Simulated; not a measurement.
Job for the program: R-CCSD(T)/aug-cc-pV(T+d)Z on CH4 (SMILES C) with ghost functions, monomers drawn apart or pushed together. Files ending in .json are basis or fitting sets from the Basis Set Exchange.

Input:
```yaml
crystal:
  periodic: [false, false, false]
  atoms:
    - {symbol: C, position_ang: [-0.00705057, 0.00311448, 3.66176344]}
    - {symbol: H, position_ang: [-0.93741021, 0.47885499, 3.35166686]}
    - {symbol: H, position_ang: [0.09409917, 0.09426420, 4.74204199]}
    - {symbol: H, position_ang: [-0.02249916, -1.05366452, 3.39524726]}
    - {symbol: H, position_ang: [0.83984222, 0.49508815, 3.18354501]}
basis:
  gaussian:
    orbitals: aug-cc-pV_T+d_Z.json
    ghost_atoms:
      - {symbol: Cl, position_ang: [-0.41272735, -0.34685482, -0.48214466]}
      - {symbol: H, position_ang: [-0.29103565, -0.24310584, 0.79109653]}
magnetization: {spin_polarized: false}
correlation: {method: ccsd_t, electrons: outside_noble_gas}
scf: {lower_state_search: off}
```

The head of its log:

```
WARN dft: RAYON_NUM_THREADS=2 ignored (pool sized by the plan → 2); use --threads N
Functional definition: HF
these checks for a lower state are left out or cut short: stability, starts, cluster_reference, orbital_swaps, neighbouring_geometries, increment
integrals: 1.03 GiB planned
1198 factors; integrals over basis functions are off by at most 1.2e-3 eV
mean field: 0.48 GiB planned
mean field evaluation 1: about -1092.8187 eV, gradient 2.4e1 eV
mean field evaluation 2: about -1092.8186 eV, gradient 2.4e1 eV
mean field evaluation 4: about -1094.2536 eV, gradient 1.5e0 eV
mean field evaluation 8: about -1094.2659 eV, gradient 2.2e-4 eV
mean field -1094.26586818 eV, -40.2135289354 hartree, gradient 2.9e-6 eV, S^2 0.000000; 0 other end points of the search recorded, 0 dependent functions left out
1 core orbitals not correlated
reference -1094.26586818 eV, -40.2135289354 hartree; 4, 4 occupied and 211, 211 virtual orbitals, 1198 factors
```

Give the final energy of this run.

-40.4410 hartree (reference determinant -40.2135, T1 diagnostic 0.008).
